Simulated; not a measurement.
Born–Oppenheimer molecular dynamics of C2H6O + H2 (11 atoms, charge 0, multiplicity 1). It starts from a relaxed structure.

All numbers below come from an electronic-structure code, RKS PBE-D4/6-31G*.

* ensemble: NVE (velocity Verlet)
* time step: 2 fs
* steps asked: 100
* starting velocities drawn for: 1000 K
* seed: 980035

Frames 2 fs apart, positions in Å, forces in eV/Å.

Velocities at 160.0 fs (Å/ps):

```
H -1.34 -0.28 7.67
H 31.19 9.24 -54.77
C 4.05 -4.79 -9.18
C 9.70 0.89 9.74
O -12.30 3.42 1.80
H -30.76 3.48 -7.10
H -0.95 -6.74 0.76
H 22.25 -14.24 5.49
H 9.45 -12.89 16.18
H 12.97 -10.70 -15.64
H -11.40 24.30 12.07
```

```xyz
11
Properties=species:S:1:pos:R:3:forces:R:3 time_fs=160.0 energy_less_start_eV=0.510 T=637
H 3.277 0.778 -5.896 -0.05 0.01 -0.01
H 2.574 0.916 -6.123 0.05 -0.01 0.01
C -0.885 0.430 1.121 2.25 0.29 -4.04
C 0.362 -0.497 0.936 0.51 1.18 2.71
O 0.791 -0.755 -0.350 -0.63 0.04 -1.93
H -1.184 0.604 2.073 -0.60 0.44 3.72
H -1.748 0.053 0.611 -0.83 -0.58 -0.74
H -0.661 1.443 0.658 -0.15 -0.68 0.32
H 0.186 -1.454 1.498 0.17 0.30 -0.56
H 1.254 0.023 1.436 -0.92 -0.41 0.31
H 0.653 0.090 -0.853 0.20 -0.58 0.21
11
Properties=species:S:1:pos:R:3:forces:R:3 time_fs=162.0 energy_less_start_eV=0.342 T=734
H 3.273 0.778 -5.881 0.21 -0.05 0.12
H 2.637 0.934 -6.232 -0.21 0.05 -0.11
C -0.874 0.421 1.096 0.16 -0.13 0.57
C 0.382 -0.493 0.960 -0.60 -0.09 1.95
O 0.766 -0.748 -0.348 -0.55 0.44 -2.04
H -1.257 0.619 2.130 0.73 -0.23 -0.19
H -1.766 0.028 0.598 0.04 -0.27 -0.55
H -0.620 1.401 0.675 -0.14 0.31 -0.22
H 0.208 -1.474 1.519 0.22 0.77 -0.75
H 1.262 -0.006 1.411 -0.13 0.22 0.89
H 0.634 0.127 -0.825 0.27 -1.03 0.35
11
Properties=species:S:1:pos:R:3:forces:R:3 time_fs=164.0 energy_less_start_eV=0.491 T=643
H 3.278 0.775 -5.862 -0.72 0.22 -0.60
H 2.692 0.954 -6.346 0.72 -0.22 0.60
C -0.861 0.412 1.073 -1.47 -0.84 2.63
C 0.400 -0.490 0.990 -1.47 -0.51 0.35
O 0.739 -0.740 -0.352 -0.20 -0.58 -0.83
H -1.302 0.626 2.180 1.35 -0.50 -1.98
H -1.782 -0.007 0.564 1.06 0.20 -0.07
H -0.583 1.372 0.684 -0.11 1.06 -0.57
H 0.239 -1.465 1.512 0.06 0.28 -0.36
H 1.266 -0.027 1.420 0.68 0.76 1.17
H 0.626 0.125 -0.783 0.12 0.12 -0.35
11
Properties=species:S:1:pos:R:3:forces:R:3 time_fs=166.0 energy_less_start_eV=0.427 T=688
H 3.254 0.781 -5.865 -0.37 0.14 -0.44
H 2.775 0.966 -6.437 0.37 -0.14 0.44
C -0.854 0.400 1.059 -1.12 -0.02 2.57
C 0.414 -0.488 1.021 -0.79 0.66 -0.98
O 0.712 -0.733 -0.358 0.16 -1.35 0.39
H -1.295 0.614 2.154 1.16 -0.41 -1.84
H -1.758 -0.034 0.528 1.13 0.28 0.02
H -0.551 1.383 0.671 -0.41 0.21 -0.28
H 0.272 -1.445 1.491 -0.20 -0.86 0.36
H 1.295 -0.019 1.473 0.04 0.41 0.56
H 0.622 0.128 -0.756 0.02 1.07 -0.80
11
Properties=species:S:1:pos:R:3:forces:R:3 time_fs=168.0 energy_less_start_eV=0.309 T=758
H 3.217 0.793 -5.885 0.25 -0.13 0.46
H 2.873 0.972 -6.510 -0.25 0.13 -0.46
C -0.850 0.387 1.052 0.83 0.88 0.82
C 0.425 -0.484 1.049 -0.01 1.09 -1.45
O 0.685 -0.730 -0.362 0.39 0.21 0.36
H -1.244 0.586 2.058 0.06 0.08 0.35
H -1.690 -0.050 0.492 0.31 -0.07 -0.34
H -0.535 1.402 0.647 -0.62 -0.76 0.08
H 0.297 -1.457 1.484 -0.24 -0.85 0.47
H 1.326 0.005 1.548 -0.86 -0.18 -0.25
H 0.619 0.171 -0.759 0.14 -0.40 -0.05
11
Properties=species:S:1:pos:R:3:forces:R:3 time_fs=170.0 energy_less_start_eV=0.582 T=591
H 3.189 0.799 -5.888 -0.21 0.16 -0.64
H 2.960 0.984 -6.602 0.21 -0.16 0.64
C -0.844 0.378 1.049 2.80 0.59 -2.16
C 0.436 -0.477 1.072 -0.09 -0.13 -1.41
O 0.659 -0.726 -0.366 0.76 1.01 0.48
H -1.191 0.561 1.975 -1.62 0.79 3.85
H -1.611 -0.069 0.444 -0.49 -0.43 -0.56
H -0.542 1.391 0.627 -0.46 -0.78 0.15
H 0.313 -1.503 1.495 -0.11 0.49 0.00
H 1.323 0.022 1.614 -0.94 -0.39 -0.68
H 0.622 0.200 -0.763 0.14 -1.15 0.34
11
Properties=species:S:1:pos:R:3:forces:R:3 time_fs=172.0 energy_less_start_eV=0.473 T=611
H 3.153 0.812 -5.915 -0.12 0.21 -0.89
H 3.056 0.989 -6.668 0.12 -0.21 0.89
C -0.828 0.370 1.038 0.78 0.13 0.99
C 0.446 -0.470 1.091 -0.78 -1.19 -1.68
O 0.635 -0.720 -0.369 1.18 0.06 1.09
H -1.200 0.567 2.040 -0.66 0.11 0.47
H -1.550 -0.104 0.374 -0.36 -0.21 0.11
H -0.567 1.351 0.612 -0.01 0.21 -0.10
H 0.325 -1.529 1.506 -0.07 1.22 -0.24
H 1.286 0.024 1.653 -0.17 -0.13 -0.60
H 0.629 0.184 -0.755 0.10 -0.19 -0.04
11
Properties=species:S:1:pos:R:3:forces:R:3 time_fs=174.0 energy_less_start_eV=0.708 T=456
H 3.113 0.833 -5.977 -0.02 -0.07 0.34
H 3.156 0.986 -6.701 0.02 0.07 -0.34
C -0.810 0.363 1.031 -1.35 -0.65 2.85
C 0.455 -0.467 1.105 -1.62 -1.26 -2.39
O 0.614 -0.714 -0.369 1.45 -1.34 1.67
H -1.234 0.577 2.123 0.22 -0.38 -2.05
H -1.503 -0.148 0.308 0.03 0.24 1.02
H -0.593 1.319 0.593 0.33 1.09 -0.29
H 0.335 -1.509 1.508 -0.16 0.73 -0.08
H 1.241 0.021 1.669 0.95 0.40 -0.16
H 0.641 0.161 -0.748 0.14 1.16 -0.58
11
Properties=species:S:1:pos:R:3:forces:R:3 time_fs=176.0 energy_less_start_eV=0.807 T=363
H 3.072 0.851 -6.026 0.04 0.03 -0.17
H 3.256 0.986 -6.746 -0.04 -0.03 0.17
C -0.796 0.354 1.032 -1.96 0.13 2.41
C 0.458 -0.468 1.111 -1.24 0.29 -2.75
O 0.596 -0.711 -0.365 1.72 -0.34 0.99
H -1.260 0.572 2.127 0.44 -0.44 -2.31
H -1.454 -0.182 0.281 -0.05 0.41 1.27
H -0.605 1.329 0.563 0.25 0.35 0.16
H 0.338 -1.460 1.506 -0.31 -0.74 0.42
H 1.233 0.033 1.679 1.06 0.37 -0.22
H 0.658 0.183 -0.763 0.09 -0.02 0.03
11
Properties=species:S:1:pos:R:3:forces:R:3 time_fs=178.0 energy_less_start_eV=0.719 T=422
H 3.032 0.870 -6.081 0.42 0.15 -0.91
H 3.355 0.985 -6.785 -0.42 -0.15 0.91
C -0.789 0.345 1.042 -1.31 1.35 0.84
C 0.457 -0.468 1.107 -0.02 1.34 -2.11
O 0.583 -0.708 -0.359 1.96 0.45 0.30
H -1.269 0.550 2.043 -0.03 -0.15 -0.72
H -1.408 -0.201 0.304 -0.57 0.17 0.71
H -0.608 1.351 0.540 0.09 -0.68 0.64
H 0.329 -1.440 1.521 -0.25 -1.15 0.53
H 1.265 0.059 1.681 0.18 -0.27 -0.77
H 0.679 0.203 -0.777 -0.05 -1.05 0.59
11
Properties=species:S:1:pos:R:3:forces:R:3 time_fs=180.0 energy_less_start_eV=0.771 T=394
H 3.009 0.895 -6.172 0.11 0.02 -0.15
H 3.438 0.978 -6.788 -0.11 -0.02 0.15
C -0.786 0.341 1.054 0.56 1.48 -1.99
C 0.456 -0.463 1.098 0.54 0.21 -0.85
O 0.574 -0.705 -0.352 1.92 -0.37 0.36
H -1.280 0.522 1.931 -1.58 0.56 2.89
H -1.384 -0.213 0.353 -1.11 -0.27 -0.24
H -0.607 1.348 0.540 0.01 -0.81 0.63
H 0.310 -1.464 1.557 0.09 0.25 -0.15
H 1.304 0.075 1.653 -0.41 -0.66 -0.95
H 0.698 0.184 -0.769 -0.03 -0.39 0.31
11
Properties=species:S:1:pos:R:3:forces:R:3 time_fs=182.0 energy_less_start_eV=0.669 T=456
H 2.990 0.921 -6.268 -0.25 -0.02 0.24
H 3.517 0.970 -6.786 0.25 0.02 -0.24
C -0.781 0.341 1.060 -0.75 0.91 -0.45
C 0.456 -0.458 1.085 0.40 -0.94 -0.05
O 0.570 -0.702 -0.344 1.57 -1.96 0.69
H -1.350 0.516 1.930 -0.60 0.34 1.85
H -1.402 -0.236 0.394 -0.87 -0.16 -0.44
H -0.607 1.314 0.565 0.03 0.11 0.08
H 0.295 -1.478 1.586 0.35 1.10 -0.63
H 1.328 0.066 1.588 -0.34 -0.51 -0.60
H 0.716 0.149 -0.749 0.21 1.11 -0.47
```

Of the whole run (200 fs, mean temperature of the second half 554 K): The conserved energy wandered by up to 10.0 meV per atom (net 2.0 meV per atom), which is poor conservation. The temperature averaged 0.55 of the 1000 K drawn at the start: a run that starts near a minimum puts about half its kinetic energy into the potential. A step of 2 fs is long for free X–H stretches (periods near 10 fs) and can bias their spread and the temperature. A run of 0.2 ps of so small a system gives no equilibrium averages.

Time of the run: 100 s on 1 CPU thread of a shared host.
